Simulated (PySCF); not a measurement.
Order these species by their calculated properties.

All species are isolated and taken at one optimised geometry, non-relativistic unless stated; the electronic structure was computed with PySCF and density fitting.

Dipoles, sizes and rotational constants follow the conformer. The torsions of the flexible species, by atom-mapped SMILES:
- `[CH:1]#[C:2][SiH2:3][SiH2:4][SiH2:5][SiH3:6]`: C2–Si3–Si4–Si5 -44°, Si3–Si4–Si5–Si6 -49°
- `[O:1]=[C:2]([F:3])[c:4]1[cH:5][cH:6][c:7]2[cH:8][cH:9][cH:10][cH:11][c:12]2[cH:13]1`: O1–C2–C4–C5 0°
- `[CH3:1][O:2][c:3]1[cH:4][cH:5][cH:6][c:7]([F:8])[cH:9]1`: C1–O2–C3–C4 180°
- `[O:1]=[CH:2][c:3]1[cH:4][cH:5][o:6][cH:7]1`: O1–C2–C3–C4 180°
- `[CH3:1][C:2]#[C:3][BH:4][PH2:5]`: H–P5–B4–C3 41°, H–P5–B4–C3 143°

Question: Rank by HOMO–LUMO gap, highest first (PBE0/def2-SVPD at PBE0-D3(BJ)/def2-SVP geometries).
A. `O=c1ccocc1`
B. `O=C(F)C1=CC2=CC=CC=C2C=C1`
C. `c1ccc2c(c1)CC[Se]2`
D. `PBC#CC`
E. `C#C[SiH2][SiH2][SiH2][SiH3]`
F. `o1cc(C=O)cc1`
G. `Fc1cc(OC)ccc1`

Answer: E (7.19 eV), G (6.30 eV), A (5.92 eV), F (5.62 eV), C (5.43 eV), D (5.03 eV), B (4.71 eV).

Question: By how much do the two ends of that ranking differ?

Answer: By 2.48 eV, between `C#C[SiH2][SiH2][SiH2][SiH3]` and `O=C(F)c1ccc2ccccc2c1`.

Question: Rank by lowest singlet excitation, lowest first (TDDFT PBE0/def2-SVPD at PBE0-D3(BJ)/def2-SVP geometries).
A. `CC#CBP`
B. `O=Cc1ccoc1`
C. `c1c(F)csc1`
D. `C=C(Cl)C#N`
E. `c1ccc2c(c1)CC[Se]2`

Answer: A (3.67 eV), B (3.87 eV), E (4.18 eV), C (5.64 eV), D (5.85 eV).

Question: Give the two extremes of that set as wavelengths.

Answer: `CC#CBP`: 338 nm; `C=C(Cl)C#N`: 212 nm.

Question: Rank by HOMO energy, lowest first (PBE0/def2-SVPD at PBE0-D3(BJ)/def2-SVP geometries).
A. `C=C(Cl)C#N`
B. `C#C[SiH2][SiH2][SiH2][SiH3]`
C. `c1(ccc2ccccc2c1)C(F)=O`
D. `s1cc(cc1)F`
E. `O(c1cc(ccc1)F)C`
F. `c1ccc2c(c1)CC[Se]2`
G. `O=c1ccocc1`

Answer: A (-8.37 eV), B (-7.73 eV), G (-7.26 eV), D (-7.05 eV), C (-6.94 eV), E (-6.64 eV), F (-5.85 eV).

Question: Give the two extremes of that set in hartree.

Answer: `C=C(Cl)C#N`: -0.307 Eh; `c1ccc2c(c1)CC[Se]2`: -0.215 Eh.

Question: Rank by dipole moment, highest first (PBE0/def2-SVPD at PBE0-D3(BJ)/def2-SVP geometries).
A. `C#C[SiH2][SiH2][SiH2][SiH3]`
B. `c1(cccc(OC)c1)F`
C. `CC#CBP`
D. `c1ccc2c(c1)CC[Se]2`
E. `c1(=O)ccocc1`
F. `O=Cc1ccoc1`
G. `Fc1ccsc1`

Answer: E (4.16 D), F (3.23 D), C (2.16 D), D (1.60 D), B (1.42 D), G (1.15 D), A (0.47 D).

Question: Rank by vertical ionisation energy, highest first (ΔSCF PBE0/def2-SVPD at PBE0-D3(BJ)/def2-SVP geometries).
A. `O=Cc1ccoc1`
B. `COc1cccc(F)c1`
C. `Fc1ccsc1`
D. `C=C(Cl)C#N`
E. `O=c1ccocc1`
F. `CC#CBP`

Answer: D (10.49 eV), A (9.34 eV), E (9.23 eV), C (9.11 eV), F (8.87 eV), B (8.45 eV).

Question: Rank by lowest triplet excitation (Tamm–Dancoff), highest first (TDA PBE0/def2-SVPD at PBE0-D3(BJ)/def2-SVP geometries).
A. `c1c2c(cc(C(F)=O)c1)cccc2`
B. `Fc1ccsc1`
C. `O=Cc1ccoc1`
D. `O=C1C=COC=C1`
E. `C#C[SiH2][SiH2][SiH2][SiH3]`
F. `C=C(Cl)C#N`
G. `CC#CBP`

Answer: E (4.73 eV), B (3.75 eV), D (3.57 eV), F (3.42 eV), C (3.31 eV), G (3.06 eV), A (2.84 eV).

Question: By how much do the two ends of that ranking differ?

Answer: By 1.89 eV, between `C#C[SiH2][SiH2][SiH2][SiH3]` and `O=C(F)c1ccc2ccccc2c1`.

Timing: 9 timed runs behind this (TDDFT PBE0/def2-SVPD; inputs of 7 to 20 atoms) took 36 s to 4.4 min of wall time each (median 86 s), on one thread of Intel Xeon 6975P-C or Intel Xeon Platinum 8488C (where recorded). Some hosts were shared with other jobs.
